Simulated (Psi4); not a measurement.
**triplet [NH2]−: levels of theory compared**

Aim: a comparison of 4 runs (U-r2SCAN/aug-cc-pVTZ, U-revPBE/aug-cc-pVTZ, UM06-2X/aug-cc-pVTZ, UTPSS/aug-cc-pVTZ) of triplet [NH2]−. 

Program for the calculation: Psi4 1.11.

1 further run of the same task is left out (it didn't finish).

**1. The system as given**

[NH2]− has 3 atoms, charge -1, and is taken as a triplet. SMILES of the parent species: `[NH2-]`. The coordinates come from a PBE0-D4/def2-TZVPD relaxation. That shape belongs to the parent species and isn't relaxed for this state.

Bond lengths: N1–H2 1.027 Å, N1–H3 1.027 Å. Angles: H2–N1–H3 101.8°.

**2. The energy at U-r2SCAN/aug-cc-pVTZ (run 1)**

File job.dat:

```
memory 1.6 GB

molecule system {
  -1 3
  N
  H 1 R2
  H 1 R3 2 A3

  R2 = 1.027394
  R3 = 1.027407
  A3 = 101.75743
  symmetry c1
}

set {
  basis aug-cc-pVTZ
  reference uks
  puream true
  e_convergence 1e-09
  d_convergence 1e-08
  scf_type pk
  dft_radial_points 99
  dft_spherical_points 590
  maxiter 100
}

e, wfn = energy("r2scan", return_wfn=True)
oeprop(wfn, "MAYER_INDICES", "LOWDIN_CHARGES", "MULLIKEN_CHARGES", title="R2SCAN")
```

Started as:

```
psi4 -n 1 job.dat job.out
```

job.out:

```text
[...]
  Running in c1 symmetry.
[...]
  Nuclear repulsion =    7.542850373371813
[...]
  Multiplicity = 3
[...]
  Nalpha       = 6
  Nbeta        = 4
[...]
    Number of basis functions: 92
[...]
   @UKS iter   1:   -55.59450376800573   -1.82887e-01   7.12815e-03 ADIIS/DIIS
[...]
   @UKS iter  12:   -55.85225398834341   -1.12337e-11   5.77151e-09 DIIS
[...]
   @S^2 Observed:                2.005232985E+00
[...]
  @UKS Final Energy:   -55.85225398834341
   => Energetics <=
    Nuclear Repulsion Energy =              7.5428503733718131
    One-Electron Energy =                 -91.5811727310801729
    Two-Electron Energy =                  35.8249828672614967
    DFT Exchange-Correlation Energy =      -7.6389144978965566
    Empirical Dispersion Energy =           0.0000000000000000
    VV10 Nonlocal Energy =                  0.0000000000000000
    Total Energy =                        -55.8522539883434135
[...]
 Multipole Moments:
 ------------------------------------------------------------------------------------
     Multipole            Electronic (a.u.)      Nuclear  (a.u.)        Total (a.u.)
 ------------------------------------------------------------------------------------
 L = 1.  Multiply by 2.5417464519 to convert [e a0] to [Debye]
 Dipole X            :          1.7004706           -0.8244856            0.8759850
 Dipole Y            :          1.3829518           -0.6705394            0.7124124
 Dipole Z            :         -0.0000000            0.0000000           -0.0000000
 Magnitude           :                                                    1.1291064
[...]
```

Wall time 54 s (1 thread of Intel Xeon at 2.50GHz (Skylake/Cascade Lake), shared host); peak memory 0.93 GiB.

**3. Energy and gradient at U-revPBE/aug-cc-pVTZ (run 2)**

File h2n.dat:

```
memory 1.6 GB

molecule geom {
  -1 3
  N
  H 1 1.027394
  H 1 1.027407 2 101.75743
  symmetry c1
}

set {
  reference            uks
  puream               true
  e_convergence        1e-09
  d_convergence        1e-08
  scf_type             pk
  dft_radial_points    99
  dft_spherical_points 590
  maxiter              100
}

e_tot, wfn = gradient("revpbe/aug-cc-pVTZ", return_wfn=True)
oeprop(wfn, "MULLIKEN_CHARGES", "WIBERG_LOWDIN_INDICES", "MAYER_INDICES", title="REVPBE")
print_variables()
```

Started as:

```
psi4 -i h2n.dat -o h2n.out -n 1
```

h2n.out:

```text
[...]
  Running in c1 symmetry.
[...]
  Nuclear repulsion =    7.542850373371813
[...]
  Multiplicity = 3
[...]
  Nalpha       = 6
  Nbeta        = 4
[...]
    Number of basis functions: 92
[...]
   @UKS iter   1:   -55.59656034801098   -1.35962e-01   7.53761e-03 DIIS/ADIIS
[...]
   @UKS iter  12:   -55.87180261774776   -4.86011e-12   3.96739e-09 DIIS
[...]
   @S^2 Observed:                2.003190059E+00
[...]
  @UKS Final Energy:   -55.87180261774776
   => Energetics <=
    Nuclear Repulsion Energy =              7.5428503733718131
    One-Electron Energy =                 -91.5182161415691695
    Two-Electron Energy =                  35.7548172669467590
    DFT Exchange-Correlation Energy =      -7.6512541164971744
    Empirical Dispersion Energy =           0.0000000000000000
    VV10 Nonlocal Energy =                  0.0000000000000000
    Total Energy =                        -55.8718026177477611
[...]
  -Total Gradient:
     Atom            X                  Y                   Z
    ------   -----------------  -----------------  -----------------
       1       -0.010467331435    -0.008523064751     0.000000000000
       2       -0.000554822613     0.011387298704     0.000000000000
       3        0.011025507635    -0.002861506786    -0.000000000000
[...]
  Mulliken Charges: (a.u.)
   Center  Symbol    Alpha    Beta     Spin     Total
       1     N     2.77730  3.17532 -0.39802  1.04739
       2     H     1.61136  0.41234  1.19901 -1.02370
       3     H     1.61134  0.41234  1.19900 -1.02369
   Total alpha =  6.00000, Total beta =  4.00000, Total charge = -1.00000
  Mayer Bond Indices:
  Total Bond Index:
  Irrep: 1 Size: 3 x 3
[...]
```

Run time: 38 s. Hardware: 1 thread of Intel Xeon at 2.50GHz (Skylake/Cascade Lake), shared host; peak memory 0.82 GiB.

Run 3 isn't shown in full; the table further down has it.

**4. A single-point energy at UTPSS/aug-cc-pVTZ (run 4)**

File job.py:

```python
import psi4

psi4.set_memory('1600 MB')
psi4.set_num_threads(1)
psi4.core.set_output_file('output.dat', False)

m = psi4.geometry("""
-1 3
N      0.342200    -0.203000     0.168700
H      0.125500     0.801200     0.156000
H     -0.467700    -0.598200    -0.324700
symmetry c1
""")

psi4.set_options({
    'basis': 'aug-cc-pVTZ',
    'reference': 'uks',
    'puream': True,
    'e_convergence': 1e-09,
    'd_convergence': 1e-08,
    'scf_type': 'pk',
    'dft_radial_points': 99,
    'dft_spherical_points': 590,
    'maxiter': 100,
})

e_tot, wfn = psi4.energy('tpss', molecule=m, return_wfn=True)
psi4.oeprop(wfn, 'WIBERG_LOWDIN_INDICES', 'QUADRUPOLE', 'LOWDIN_CHARGES')
print(f'total energy {e_tot:.8f} hartree = {e_tot * 27.211386:.5f} eV')
```

Started as:

```
python job.py
```

output.dat:

```text
[...]
  Running in c1 symmetry.
[...]
  Nuclear repulsion =    7.542852415995356
[...]
  Multiplicity = 3
[...]
  Nalpha       = 6
  Nbeta        = 4
[...]
    Number of basis functions: 92
[...]
   @UKS iter   1:   -55.61979663461022   -1.53462e-01   7.46990e-03 ADIIS/DIIS
[...]
   @UKS iter  12:   -55.89158959689245   -1.83746e-11   7.88226e-09 DIIS
[...]
   @S^2 Observed:                2.003973985E+00
[...]
  @UKS Final Energy:   -55.89158959689245
   => Energetics <=
    Nuclear Repulsion Energy =              7.5428524159953563
    One-Electron Energy =                 -91.5434937654576970
    Two-Electron Energy =                  35.7881581126811099
    DFT Exchange-Correlation Energy =      -7.6791063601112217
    Empirical Dispersion Energy =           0.0000000000000000
    VV10 Nonlocal Energy =                  0.0000000000000000
    Total Energy =                        -55.8915895968924517
[...]
 Multipole Moments:
 ------------------------------------------------------------------------------------
     Multipole            Electronic (a.u.)      Nuclear  (a.u.)        Total (a.u.)
 ------------------------------------------------------------------------------------
 L = 1.  Multiply by 2.5417464519 to convert [e a0] to [Debye]
 Dipole X            :          1.9019815           -0.9370214            0.9649601
 Dipole Y            :         -1.0177217            0.5013879           -0.5163338
 Dipole Z            :          0.0000000           -0.0000000            0.0000000
 Magnitude           :                                                    1.0944170
 L = 2.  Multiply by 1.3450342976 to convert [e a0^2] to [Debye ang]
 Quadrupole XX       :        -28.1068249            2.9223811          -25.1844438
 Quadrupole XY       :         -0.6576607            0.8643072            0.2066464
[...]
```

Standard output:

```text
total energy -55.89158960 hartree = -1520.88762 eV
```

Run time: 71 s. Hardware: 1 thread of Intel Xeon at 2.50GHz (Skylake/Cascade Lake), shared host; peak memory 0.93 GiB.

**5. The series**

| run | level | task | energy (Eh) | HOMO energy (eV) | ⟨S²⟩ | wall time |
| --- | --- | --- | --- | --- | --- | --- |
| 1 | U-r2SCAN/aug-cc-pVTZ | energy | -55.852254 | 1.80 | 2.005 | 54 s |
| 2 | U-revPBE/aug-cc-pVTZ | gradient | -55.871803 | 1.73 | 2.003 | 38 s |
| 3 | UM06-2X/aug-cc-pVTZ | gradient | -55.847134 | 1.31 | 2.005 | 89 s |
| 4 | UTPSS/aug-cc-pVTZ | energy | -55.891590 | 1.79 | 2.004 | 71 s |

**6. Summary of results**

| quantity | value |
| --- | --- |
| run 4: total energy | -55.89159 Eh |
| run 4: HOMO energy (highest over α and β) | 1.79 eV |
| run 4: ⟨S²⟩ | 2.004 |

What this shows: Totals of different functionals can't be ranked against each other. In runs 1, 2, 3, 4 the HOMO lies above zero, so the outermost electron may be held by the basis alone. All runs together took 4.2 min, the longest 89 s.
